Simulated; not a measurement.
Program: an electronic-structure code.

Input file:

```yaml
crystal:
  periodic: [false, false, false]
  atoms:
    - { symbol: B, position_ang: [0.284255, -1.233021, 0.153187] }
    - { symbol: "N", position_ang: [0.133371, -0.554859, 1.359391] }
    - { symbol: H, position_ang: [-0.768535, -0.330421, 1.765228] }
    - { symbol: H, position_ang: [0.914263, -0.251002, 1.930546] }
    - { symbol: H, position_ang: [1.396686, -1.468358, -0.25425] }
    - { symbol: H, position_ang: [-0.70094, -1.568019, -0.459806] }
    - { symbol: P, position_ang: [-0.557803, 3.730858, 1.204661] }
    - { symbol: H, position_ang: [-1.962469, 3.489399, 1.085647] }
    - { symbol: H, position_ang: [-0.597867, 3.702163, 2.635189] }
    - { symbol: H, position_ang: [-0.23166, 2.341561, 1.106808] }
basis:
  gaussian: { orbitals: def2-SVP }
hamiltonian:
  xc: b3lyp
neb:
  order_check: false
  images: 0
  f_tol: 0.05
  max_iterations: 8
  final_atoms:
    - { symbol: B, position_ang: [0.01023976, 0.50141721, 0.27729873] }
    - { symbol: "N", position_ang: [-0.30459492, -0.07141967, 1.78586781] }
    - { symbol: H, position_ang: [-0.21410329, -1.091608, 1.83009112] }
    - { symbol: H, position_ang: [0.33855395, 0.33230595, 2.47277549] }
    - { symbol: H, position_ang: [1.15674884, 0.16542576, 0.03150787] }
    - { symbol: H, position_ang: [-0.80921982, -0.03045818, -0.45301553] }
    - { symbol: P, position_ang: [-0.17064603, 2.46632733, 0.21632238] }
    - { symbol: H, position_ang: [-1.43095182, 2.6055408, 0.8953767] }
    - { symbol: H, position_ang: [0.58742908, 2.8067577, 1.3902756] }
    - { symbol: H, position_ang: [-1.25415475, 0.17401211, 2.08010083] }
  initial_path:
    images:
      - { positions_ang: [[0.284255, -1.233021, 0.153187], [0.133371, -0.554859, 1.359391], [-0.768535, -0.330421, 1.765228], [0.914263, -0.251002, 1.930546], [1.396686, -1.468358, -0.25425], [-0.70094, -1.568019, -0.459806], [-0.557803, 3.730858, 1.204661], [-1.962469, 3.489399, 1.085647], [-0.597867, 3.702163, 2.635189], [-0.23166, 2.341561, 1.106808]] }
      - { positions_ang: [[0.19117496, -0.85525978, 0.1299582], [0.09006641, -0.34011845, 1.56428277], [-0.8032001, -0.26445496, 2.01954634], [0.90236726, -0.02841933, 2.11192609], [1.27645331, -1.03005535, -0.33891555], [-0.80895419, -1.1001663, -0.47615178], [-0.46618348, 3.1661699, 0.99308695], [-1.84319538, 3.13521886, 0.79957563], [-0.42385179, 3.21426157, 2.41017287], [-0.20537601, 1.96112484, 1.31311947]] }
      - { positions_ang: [[0.09809493, -0.47749855, 0.10672939], [0.04676183, -0.12537791, 1.76917455], [-0.8378652, -0.19848891, 2.27386468], [0.89047152, 0.19416335, 2.29330619], [1.15622062, -0.5917527, -0.42358109], [-0.91696838, -0.63231361, -0.49249757], [-0.37456397, 2.60148179, 0.7815129], [-1.72392175, 2.78103872, 0.51350427], [-0.24983659, 2.72636013, 2.18515673], [-0.17909201, 1.58068868, 1.51943095]] }
      - { positions_ang: [[0.00501489, -0.09973733, 0.08350059], [0.00345724, 0.08936264, 1.97406632], [-0.87253031, -0.13252287, 2.52818303], [0.87857578, 0.41674602, 2.47468628], [1.03598793, -0.15345004, -0.50824664], [-1.02498257, -0.16446091, -0.50884335], [-0.28294445, 2.03679369, 0.56993885], [-1.60464813, 2.42685858, 0.2274329], [-0.07582138, 2.2384587, 1.9601406], [-0.15280802, 1.20025253, 1.72574242]] }
      - { positions_ang: [[0.00675652, 0.10064752, 0.14809997], [-0.09922681, 0.03576854, 1.91133348], [-0.65305463, -0.45221791, 2.29548572], [0.69856851, 0.38859933, 2.47404935], [1.07624157, -0.04715811, -0.32832847], [-0.95306165, -0.11979333, -0.49023408], [-0.24551165, 2.17997157, 0.4520667], [-1.54674936, 2.48641932, 0.45008083], [0.14526211, 2.4278917, 1.7701856], [-0.51992359, 0.85817239, 1.84386189]] }
      - { positions_ang: [[0.00849814, 0.30103236, 0.21269935], [-0.20191087, -0.01782557, 1.84860065], [-0.43357896, -0.77191296, 2.06278842], [0.51856123, 0.36045264, 2.47341242], [1.11649521, 0.05913382, -0.1484103], [-0.88114073, -0.07512576, -0.47162481], [-0.20807884, 2.32314945, 0.33419454], [-1.48885059, 2.54598006, 0.67272876], [0.36634559, 2.6173247, 1.5802306], [-0.88703917, 0.51609225, 1.96198136]] }
      - { positions_ang: [[0.01023976, 0.50141721, 0.27729873], [-0.30459492, -0.07141967, 1.78586781], [-0.21410329, -1.091608, 1.83009112], [0.33855395, 0.33230595, 2.47277549], [1.15674884, 0.16542576, 0.03150787], [-0.80921982, -0.03045818, -0.45301553], [-0.17064603, 2.46632733, 0.21632238], [-1.43095182, 2.6055408, 0.8953767], [0.58742908, 2.8067577, 1.3902756], [-1.25415475, 0.17401211, 2.08010083]] }
```

Command:

```bash
$ dft run input.yaml --threads 1 --pin off --max-ram 2048MiB --backend cpu --events-out ev --progress --plain --runs-dir out
```

Q: Does this input run?

A: The program refused the input.

```
Error: 2 input errors — fix all and re-run
  1. invalid value for `neb.images`: must be ≥ 1; got 0
  2. invalid value for `neb.initial_path`: its number of entries is 7 where neb.images is 0 — a listed band holds both endpoints and every movable image in path order, neb.images + 2 = 2 entries, and is never re-spaced: set neb.images to 5, or list 2 entries
```

Time and hardware: the B3LYP/def2-SVP path search behind this (10 atoms in its input) lasted 0.03 s of wall time on one thread of Arm Neoverse V1. The host was shared, so the time is rough. The program was a development build.
